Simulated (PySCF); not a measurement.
# C3H10NO+: a tour of settings

Which settings matter for C3H10NO+ (`C[NH2+]COC`)?

Computed with PySCF 2.14.0, with density-fitted response routines of our own, on a single molecule in the gas phase. Atoms count from 0, in the outputs and in this text.

### 1 The starting structure

15 atoms, charge 1, multiplicity 1; geometry from: GFN2-xTB.

Bonds of the start (Å): C0–N1 1.47, N1–C2 1.49, C2–O3 1.39, O3–C4 1.42, C0–H5 1.09, C0–H6 1.09, C0–H7 1.09, N1–H8 1.03, N1–H9 1.03, C2–H10 1.10, C2–H11 1.10, C4–H12 1.09, C4–H13 1.09, C4–H14 1.09.

### 2 Nuclear shieldings: PBE0/pcSseg-1

The job: settings as JSON, then the geometry in Å.

```
{"job": {"kind": "nmr", "xc": "PBE0", "basis": "pcSseg-1"}, "charge": 1, "multiplicity": 1}
C     -2.253072     0.041805     0.441020
N     -1.070226    -0.326833    -0.358155
C      0.230059     0.143194     0.196023
O      1.186247    -0.305864    -0.703135
C      2.523927     0.039328    -0.360676
H     -3.158352    -0.338457    -0.028097
H     -2.327014     1.124940     0.519787
H     -2.173285    -0.379387     1.441561
H     -1.144252     0.050226    -1.314151
H     -1.002879    -1.350025    -0.458246
H      0.370265    -0.285294     1.202274
H      0.213774     1.243063     0.272489
H      3.144397    -0.375975    -1.149628
H      2.806004    -0.396671     0.600515
H      2.649994     1.123940    -0.323492
```

Level: GIAO PBE0/pcSseg-1 NMR shielding, non-relativistic, gas phase.

Run with:

```bash
$ OMP_NUM_THREADS=1 python probes_run.py task.json out
```

The driver reads the jobs from task.json and runs them one after another.

The log of the run:

```text
coarse grid: 11608 points
cycle   1  E = -249.6260623461  dE =  7.296e-01  |g| = 5.675e-01  |ddm| = 3.033e+00
cycle   2  E = -249.5668169832  dE =  5.925e-02  |g| = 8.265e-01  |ddm| = 9.681e-01
cycle   3  E = -249.6901011867  dE = -1.233e-01  |g| = 5.856e-02  |ddm| = 5.803e-01
cycle   4  E = -249.6906176039  dE = -5.164e-04  |g| = 2.843e-02  |ddm| = 5.612e-02
cycle   5  E = -249.6907770454  dE = -1.594e-04  |g| = 6.690e-03  |ddm| = 2.106e-02
cycle   6  E = -249.6907848623  dE = -7.817e-06  |g| = 1.441e-03  |ddm| = 3.823e-03
final grid: 109544 points
cycle   7  E = -249.7280500169  dE = -3.108e-05  |g| = 1.130e-02  |ddm| = 1.982e-02
cycle   8  E = -249.7280323229  dE =  1.769e-05  |g| = 1.532e-02  |ddm| = 1.382e-02
cycle   9  E = -249.7280743171  dE = -4.199e-05  |g| = 1.531e-03  |ddm| = 8.464e-03
cycle  10  E = -249.7280748102  dE = -4.931e-07  |g| = 1.196e-04  |ddm| = 1.205e-03
cycle  11  E = -249.7280748131  dE = -2.851e-09  |g| = 2.804e-05  |ddm| = 1.040e-04
cycle  12  E = -249.7280748132  dE = -1.633e-10  |g| = 9.102e-06  |ddm| = 2.757e-05
converged SCF energy = -249.7280748132

GIAO shielding tensors (ppm)
atom      isotropic    diamagn.    paramagn.     s11        s22        s33       span
  0 C      154.884     244.556     -89.672    135.889    137.775    190.987     55.097
  1 N      192.034     323.167    -131.133    167.647    195.751    212.705     45.058
  2 C       99.121     247.479    -148.359     68.932     88.462    139.968     71.035
  3 O      294.152     398.983    -104.831    242.562    296.741    343.153    100.591
  4 C      125.792     244.509    -118.717     93.171     98.665    185.541     92.370
  5 H       28.109      25.216       2.893     23.623     25.370     35.335     11.712
  6 H       28.463      27.415       1.048     24.104     26.383     34.902     10.798
  7 H       28.464      27.419       1.045     24.104     26.386     34.902     10.797
  8 H       26.622      31.475      -4.854     20.033     24.749     35.083     15.050
  9 H       26.618      31.478      -4.860     20.031     24.739     35.084     15.053
 10 H       26.876      31.754      -4.878     23.210     27.314     30.104      6.894
 11 H       26.878      31.755      -4.877     23.209     27.321     30.104      6.895
 12 H       27.077      27.225      -0.148     23.312     24.645     33.274      9.962
 13 H       27.886      28.345      -0.459     24.110     25.431     34.116     10.006
 14 H       27.886      28.346      -0.460     24.112     25.432     34.114     10.003
```

Run time: 15 s. Hardware: 1 thread of Arm Neoverse V2, shared host; peak memory 0.63 GiB.

Shifts follow as δ = σ(reference) − σ, with reference shieldings (ppm) from runs at the same level and on the same kind of geometry: ¹H TMS 31.72, ¹³C TMS 186.9, ¹⁵N NH3 267.7, ¹⁷O H2O 336.1. The references are single molecules in the gas phase, so shifts against H2O, NH3, PH3, H3PO4 or CFCl3 are not on the usual liquid scales and can be off by tens of ppm. Atoms listed in one row are averaged.

```
        atoms                               environment  σ (ppm)  δ (ppm)
           C2                 sp3 CH2 bonded to N and O     99.1     87.8
           C4                 methyl carbon bonded to O    125.8     61.1
           C0                 methyl carbon bonded to N    154.9     32.0
       H8, H9          hydrogen on an ammonium nitrogen    26.62     5.10
     H10, H11  hydrogen on an sp3 CH2 bonded to N and O    26.88     4.84
H12, H13, H14   hydrogen on a methyl carbon bonded to O    27.62     4.10
   H5, H6, H7   hydrogen on a methyl carbon bonded to N    28.35     3.37
           N1                         ammonium nitrogen    192.0     75.7
           O3                              ether oxygen    294.2     41.9
```

The run also stored atomic charges by several schemes (e):

```
atoms  Mulliken    IAO  Hirshfeld  ESP fit
   C0     -0.15  -0.33      -0.01    -0.21
   N1     -0.35  -0.18       0.05    -0.14
   C2      0.23   0.05       0.09     0.25
   O3     -0.53  -0.39      -0.13    -0.38
   C4     -0.05  -0.22      -0.02    -0.16
```

Mayer bond orders: C0–N1 0.90, N1–C2 0.85, C2–O3 0.99, O3–C4 0.86.

Orbitals, density, ELF and potential are computed afterwards from the orbital file.

Frontier orbitals at PBE0/pcSseg-1, with the share of their density that lies nearest to each atom:

```
orbital  energy (eV)                                  lies on
   HOMO       -12.49        O3 62 %; H13, H14 about 10 % each
   LUMO        -4.28  H8, H9 about 27 % each; N1 10 %; H5 8 %
```

ELF in a plane through or near 7 of the atoms.

Ten even steps from ' ' (0.00) to '@' (1.00):
```
                                                        
                                                        
                                                        
                                                        
          ::--      ..::                                
        **@@@@==  ..****--    ..::..      ==--          
      ::@@@@@@##  --##%%++    ==**==..  ==@@%%::        
      ==@@@@@@@@::++##%%**  ..******::--@@@@@@@@        
      --@@@@@@%%==##----**--++++##******@@@@@@@@..      
        --**##--::########::##%%++%%++::@@@@@@%%..      
          ::--::::++==**--**::##**##::%%++%%##==        
            --****--  ::--..----..--==--==::..          
            ::====..  ..++**++::  ..++**==..            
              ....      ::--::      ::--..              
                          ..          ..                
                                                        
                                                        
                                                        
                                                        
                                                        
```
The map spans 11.7 Å across and 7.6 Å up, centred on the molecule. Atoms in the plane (x, y in Å): C0 (2.3, -0.2), N1 (1.0, 0.6), C2 (-0.2, -0.3), O3 (-1.3, 0.6), C4 (-2.5, 0.0), H5 (3.1, 0.5), H12 (-3.3, 0.9).

log10 of the density (e/Å³) in the same plane.

Values, 10 rows by 14 columns:
```
-4.0 -4.0 -4.0 -4.0 -4.0 -4.0 -4.0 -4.0 -4.0 -4.0 -4.0 -4.0 -4.0 -4.0
-4.0 -4.0 -4.0 -4.0 -4.0 -3.9 -4.0 -3.8 -3.5 -3.9 -4.0 -4.0 -4.0 -4.0
-4.0 -4.0 -2.8 -2.1 -2.3 -1.7 -1.9 -2.1 -1.7 -2.1 -2.8 -3.1 -4.0 -4.0
-4.0 -3.3 -1.6 -0.7 -1.1 -0.2 -0.7 -1.0 -0.2 -1.1 -1.4 -1.7 -3.1 -4.0
-4.0 -3.0 -1.2  0.2  0.1  1.6  0.2 -0.1  1.8  0.0  0.1 -0.6 -2.4 -4.0
-4.0 -3.2 -1.7 -0.2  1.1 -0.1  0.4  0.4  0.0  0.3  0.2 -0.9 -2.5 -4.0
-4.0 -3.8 -2.3 -1.0 -0.6 -1.3 -0.3 -0.3 -1.3 -0.4 -0.5 -1.9 -3.2 -4.0
-4.0 -4.0 -3.0 -2.1 -1.8 -2.1 -1.4 -1.4 -2.0 -1.5 -1.6 -2.6 -4.0 -4.0
-4.0 -4.0 -4.0 -3.5 -3.3 -3.3 -3.0 -2.9 -3.2 -3.0 -3.1 -3.9 -4.0 -4.0
-4.0 -4.0 -4.0 -4.0 -4.0 -4.0 -4.0 -4.0 -4.0 -4.0 -4.0 -4.0 -4.0 -4.0
```
The map spans 11.7 Å across and 7.6 Å up, centred on the molecule. Atoms in the plane (x, y in Å): C0 (2.3, -0.2), N1 (1.0, 0.6), C2 (-0.2, -0.3), O3 (-1.3, 0.6), C4 (-2.5, 0.0), H5 (3.1, 0.5), H12 (-3.3, 0.9).

On the surface of density 0.002 e/bohr³ the electrostatic potential runs from 2.97 V near O3 to 7.00 V near H9.

### 3 TDDFT and polarisability: PBE0/def2-SVPD

The job, as its differences from that of step 2:

```diff
@@ -1,2 +1,2 @@
-{"job": {"kind": "nmr", "xc": "PBE0", "basis": "pcSseg-1"}, "charge": 1, "multiplicity": 1}
+{"job": {"kind": "uv", "xc": "PBE0", "basis": "def2-SVPD", "nstates": 6, "ntriplets": 2}, "charge": 1, "multiplicity": 1}
 C     -2.253072     0.041805     0.441020
```

Level: TDDFT PBE0/def2-SVPD, vertical, gas phase, core orbitals frozen in the response.

The log of the run:

```text
coarse grid: 11608 points
cycle   1  E = -249.4954495382  dE =  6.813e-01  |g| = 5.393e-01  |ddm| = 5.472e+00
cycle   2  E = -249.4345063771  dE =  6.094e-02  |g| = 8.039e-01  |ddm| = 1.337e+00
cycle   3  E = -249.5572467792  dE = -1.227e-01  |g| = 6.299e-02  |ddm| = 7.369e-01
cycle   4  E = -249.5578683879  dE = -6.216e-04  |g| = 3.320e-02  |ddm| = 1.301e-01
cycle   5  E = -249.5580989901  dE = -2.306e-04  |g| = 6.502e-03  |ddm| = 3.834e-02
cycle   6  E = -249.5581066936  dE = -7.704e-06  |g| = 1.548e-03  |ddm| = 1.023e-02
final grid: 109544 points
cycle   7  E = -249.5944780942  dE = -3.585e-05  |g| = 1.058e-02  |ddm| = 9.266e-02
cycle   8  E = -249.5944624144  dE =  1.568e-05  |g| = 1.422e-02  |ddm| = 2.423e-02
cycle   9  E = -249.5945008214  dE = -3.841e-05  |g| = 1.631e-03  |ddm| = 1.219e-02
cycle  10  E = -249.5945014099  dE = -5.885e-07  |g| = 1.306e-04  |ddm| = 1.702e-03
cycle  11  E = -249.5945014135  dE = -3.528e-09  |g| = 3.261e-05  |ddm| = 2.464e-04
cycle  12  E = -249.5945014137  dE = -2.457e-10  |g| = 1.057e-05  |ddm| = 7.931e-05
converged SCF energy = -249.5945014137

Static polarisability (au): isotropic 47.979, principal 41.526 43.450 58.961

Singlet excitations
state   eV       nm        f      main configurations
  1   6.9063    179.5   0.00018   H->L 0.98
  2   7.9262    156.4   0.01078   H->L+2 0.91
  3   8.1652    151.8   0.02332   H->L+1 0.99
  4   8.4318    147.0   0.02909   H->L+3 0.90
  5   8.7146    142.3   0.01827   H-1->L 0.98
  6   9.1557    135.4   0.00035   H->L+4 0.86

Triplet excitations (Tamm-Dancoff, eV): 6.8363 7.5826
```

Wall time 23 s (1 thread of Arm Neoverse V2, shared host); peak memory 0.74 GiB.

The orbitals next to the gap, with their largest atomic shares:

```
orbital      eV                       atoms
 HOMO−3  -16.13  C4 23 %, O3 23 %, H12 12 %
 HOMO−2  -15.96  C4 31 %, C2 16 %, H13 11 %
 HOMO−1  -14.22  O3 41 %, C4 26 %, H12 12 %
   HOMO  -12.57    O3 58 %, C4 13 %, C2 8 %
   LUMO   -4.47   N1 16 %, H9 16 %, H8 16 %
 LUMO+1   -3.23   H8 22 %, H9 22 %, N1 18 %
 LUMO+2   -3.18  C2 21 %, C4 13 %, H11 11 %
```

With each of the 6 states as a Gaussian band of 0.4 eV half-width at 1/e, the curve within the window shown has maxima at 148 nm (ε 2,400) L/(mol cm). Beyond the last state computed it falls off for lack of states. The curve at chosen wavelengths:

```csv
nm,ε (L/mol/cm)
131,34
134,161
136,366
139,898
141,1351
144,1978
147,2325
149,2344
152,2081
154,1768
157,1223
160,727
162,472
165,217
167,120
170,45
173,18
175,12
178,9
180,8
183,7
186,5
188,4
191,2
193,2
196,1
```

Leading natural transition orbitals of singlet state 4: the hole lies on O3 62 %; H13, H14 about 9 % each; H10, H11 about 6 % each; the particle on 4 H atoms about 14 % each; H8, H9 about 11 % each.

Leading natural transition orbitals of singlet state 1: the hole lies on O3 63 %; H13, H14 about 9 % each; H10, H11 about 6 % each; the particle on H8, H9 about 26 % each; N1 8 %; H10, H11 about 7 % each.

Further results of this job:

```
           property  computed
polarisability (Å³)      7.11
 HOMO–LUMO gap (eV)      8.10
      −ε(HOMO) (eV)     12.57
```

[end of part 1 of 2]
